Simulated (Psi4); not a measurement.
**BH5O (B(H2O)H3) at PBE/cc-pVDZ (Cholesky decomposition, cholesky tolerance 0.001, sweep point 6)**

What is the vertical singlet–triplet gap of BH5O (B(H2O)H3) at PBE/cc-pVDZ (Cholesky decomposition, cholesky tolerance 0.001, sweep point 6)? 

Program for the calculation: Psi4 1.11.

### Step 1. The structure to begin with

The species is BH5O (7 atoms), meant as a singlet with charge 0. As SMILES, `[H]B([H])([H])<-O`. Geometry: relaxed at GFN2-xTB.

Bond lengths: B1–O2 1.700 Å, O2–H3 0.963 Å, O2–H4 0.962 Å, B1–H5 1.182 Å, B1–H6 1.191 Å, B1–H7 1.182 Å. Angles: B1–O2–H3 102.2°, B1–O2–H4 102.2°, O2–B1–H5 103.7°, O2–B1–H6 104.3°, O2–B1–H7 103.7°, H3–O2–H4 109.6°, H5–B1–H6 114.2°, H5–B1–H7 114.8°, H6–B1–H7 114.2°.

### Step 2. The energy at PBE/cc-pVDZ (Cholesky decomposition, cholesky tolerance 0.001, sweep point 6)

File bh5o.py:

```python
import psi4

psi4.set_memory('1600 MB')
psi4.set_num_threads(1)
psi4.core.set_output_file('output.dat', False)

mol = psi4.geometry("""
B      0.067800    -0.111690    -0.668890
O      0.100820    -0.146640     1.030730
H     -0.836060    -0.142600     1.252490
H      0.486320     0.708910     1.244780
H      1.210120    -0.068530    -0.970290
H     -0.544260     0.876330    -0.930190
H     -0.484730    -1.115770    -0.958620
symmetry c1
""")

psi4.set_options(dict(basis='cc-pVDZ', puream=True, scf_type='cd', dft_radial_points=99, dft_spherical_points=590, cholesky_tolerance=0.001))

e = psi4.energy("pbe", molecule=mol)
print(f'total energy {e:.8f} hartree = {e * 27.211386:.5f} eV')
```

Launch:

```
$ python bh5o.py
```

output.dat:

```text
[...]
  Running in c1 symmetry.
[...]
  Nuclear repulsion =   38.322877331886730
[...]
  Multiplicity = 1
[...]
  Nalpha       = 9
  Nbeta        = 9
[...]
    Number of basis functions: 53
[...]
   @RKS iter   1:  -102.69590048627873   -2.40560e-01   1.15281e-02 DIIS/ADIIS
[...]
   @RKS iter   8:  -102.91210663111912   -3.55959e-09   2.26318e-07 DIIS
[...]
    Orbital Energies [Eh]
    ---------------------
    Doubly Occupied:
       1A    -18.865448     2A     -6.462990     3A     -1.024891
       4A     -0.574124     5A     -0.485108     6A     -0.399698
       7A     -0.338837     8A     -0.249077     9A     -0.241773
[...]
  @RKS Final Energy:  -102.91210663111912
   => Energetics <=
    Nuclear Repulsion Energy =             38.3228773318867297
    One-Electron Energy =                -214.9208543547206034
    Two-Electron Energy =                  88.0539780786570958
    DFT Exchange-Correlation Energy =     -14.3681076869423343
    Empirical Dispersion Energy =           0.0000000000000000
    VV10 Nonlocal Energy =                  0.0000000000000000
    Total Energy =                       -102.9121066311191157
[...]
 Multipole Moments:
 ------------------------------------------------------------------------------------
     Multipole            Electronic (a.u.)      Nuclear  (a.u.)        Total (a.u.)
 ------------------------------------------------------------------------------------
 L = 1.  Multiply by 2.5417464519 to convert [e a0] to [Debye]
 Dipole X            :          0.1551895           -0.4776434           -0.3224540
 Dipole Y            :         -0.2198074            0.7347283            0.5149209
 Dipole Z            :          2.3260801           -0.7181296            1.6079505
 Magnitude           :                                                    1.7189023
[...]
```

Standard output:

```text
total energy -102.91210663 hartree = -2800.38106 eV
```

Wall time 6.9 s (1 thread of AMD EPYC 9R45 (Zen 5), shared host); peak memory 0.86 GiB.

### Step 3. The triplet, same level

File job.py:

```python
import psi4

psi4.set_memory(1600000000)
psi4.set_num_threads(1)
psi4.set_output_file('output.dat', False)

geom = psi4.geometry("""
0 3
B      0.067800    -0.111690    -0.668890
O      0.100820    -0.146640     1.030730
H     -0.836060    -0.142600     1.252490
H      0.486320     0.708910     1.244780
H      1.210120    -0.068530    -0.970290
H     -0.544260     0.876330    -0.930190
H     -0.484730    -1.115770    -0.958620
symmetry c1
""")

options = {'basis': 'cc-pVDZ', 'reference': 'uks', 'puream': True, 'scf_type': 'cd', 'dft_radial_points': 99, 'dft_spherical_points': 590, 'cholesky_tolerance': 0.001, 'maxiter': 150}
psi4.set_options(options)

e = psi4.energy("pbe")
print(f'pbe energy: {e:.10f} Eh')
```

Launch:

```
$ python job.py
```

output.dat:

```text
[...]
  Running in c1 symmetry.
[...]
  Nuclear repulsion =   38.322877331886730
[...]
  Multiplicity = 3
[...]
  Nalpha       = 10
  Nbeta        = 8
[...]
    Number of basis functions: 53
[...]
   @UKS iter   1:  -102.38551149420240    6.98289e-02   1.19416e-02 ADIIS/DIIS
[...]
   @UKS iter  13:  -102.67518008670193   -1.62949e-08   7.29516e-07 DIIS
[...]
   @S^2 Observed:                2.002540295E+00
[...]
    Orbital Energies [Eh]
    ---------------------
    Alpha Occupied:
       1A    -18.857975     2A     -6.544744     3A     -1.017249
       4A     -0.559893     5A     -0.536102     6A     -0.447345
       7A     -0.378557     8A     -0.348692     9A     -0.319145
      10A     -0.046618
    Alpha Virtual:
      11A      0.040298    12A      0.043569    13A      0.086253
      14A      0.112737    15A      0.116159    16A      0.201102
      17A      0.230963    18A      0.258033    19A      0.452849
      20A      0.455241    21A      0.469145    22A      0.536957
      23A      0.537600    24A      0.562257    25A      0.621764
[...]
  @UKS Final Energy:  -102.67518008670193
   => Energetics <=
    Nuclear Repulsion Energy =             38.3228773318867297
    One-Electron Energy =                -214.2442966237232440
    Two-Electron Energy =                  87.5119410443470684
    DFT Exchange-Correlation Energy =     -14.2657018392124879
    Empirical Dispersion Energy =           0.0000000000000000
    VV10 Nonlocal Energy =                  0.0000000000000000
    Total Energy =                       -102.6751800867019284
[...]
 Multipole Moments:
 ------------------------------------------------------------------------------------
     Multipole            Electronic (a.u.)      Nuclear  (a.u.)        Total (a.u.)
 ------------------------------------------------------------------------------------
 L = 1.  Multiply by 2.5417464519 to convert [e a0] to [Debye]
 Dipole X            :          0.3013607           -0.4776434           -0.1762828
 Dipole Y            :         -0.4411060            0.7347283            0.2936223
 Dipole Z            :          0.6482224           -0.7181296           -0.0699072
 Magnitude           :                                                    0.3495378
[...]
```

Standard output:

```text
pbe energy: -102.6751800867 Eh
```

Run time: 14 s. Hardware: 1 thread of AMD EPYC 9R45 (Zen 5), shared host; peak memory 0.86 GiB.

### Step 4. Results

Level: PBE/cc-pVDZ (Cholesky decomposition, cholesky tolerance 0.001, sweep point 6).

| quantity | value |
| --- | --- |
| singlet: total energy | -102.91211 Eh |
| singlet: dipole moment | 4.37 D |
| singlet: HOMO energy | -6.58 eV |
| singlet: LUMO energy | -0.80 eV |
| singlet: HOMO–LUMO gap | 5.78 eV |
| triplet: total energy | -102.67518 Eh |
| triplet: dipole moment | 0.89 D |
| triplet: HOMO energy (highest over α and β) | -1.27 eV |
| triplet: ⟨S²⟩ | 2.003 |
| vertical energy of the triplet above the singlet | 6.447 eV |

**Reading.** At this shape the triplet lies 6.45 eV (622 kJ/mol) above the singlet.
